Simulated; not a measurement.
Reaction: C3H5Cl (SMILES C=C(C)Cl) → C3H5 (SMILES C=[C]C, doublet) + Cl (doublet) (the C-Cl bond breaks)
Each species at its own B3LYP-D3(BJ)/def2-TZVP minimum.

Quantity: bond dissociation energy (enthalpy at 298 K, B3LYP-D3(BJ) rigid-rotor harmonic-oscillator terms), in kcal/mol. Radicals and triplets start from unrestricted determinants; spin-orbit coupling is neglected. CBS(X,Y): correlation extrapolated as X^-3, Hartree-Fock from the larger set. A bracket is a step between two methods taken in the basis named. Functionals run without relativity, which enters their misses. Double hybrids freeze cores in their MP2 part. 'core' is core correlation in cc-pwCVTZ (1s frozen past Ne), 'X2C' scalar relativity in cc-pVTZ-DK, both at CCSD(T). The UHF reference of C3H5 (C=[C]C, doublet) is spin-contaminated (<S^2> up to 0.16 over the pure value in the sets run).

CCSD(T)/CBS(cc-pV(T+d)Z,cc-pV(Q+d)Z) + [CCSDT(Q) - CCSD(T)]/cc-pV(D+d)Z + core + X2C gives 95.1 kcal/mol.

### Question
How far off this value is PBE/def2-TZVPD, in which direction, and which of these levels come nearer: r2SCAN/def2-TZVPD, wB97M-V/def2-TZVPD, B2PLYP/def2-TZVPD, CCSD(T)/CBS(cc-pV(T+d)Z,cc-pV(Q+d)Z) + core + X2C?

### Answer
PBE gives 94.0 kcal/mol, 1.1 kcal/mol below it. Differences of the others: r2SCAN/def2-TZVPD -4.7; wB97M-V/def2-TZVPD 0.1; B2PLYP/def2-TZVPD -4.6; CCSD(T)/CBS(cc-pV(T+d)Z,cc-pV(Q+d)Z) + core + X2C 0.3 kcal/mol. Nearer than PBE: wB97M-V/def2-TZVPD, CCSD(T)/CBS(cc-pV(T+d)Z,cc-pV(Q+d)Z) + core + X2C.
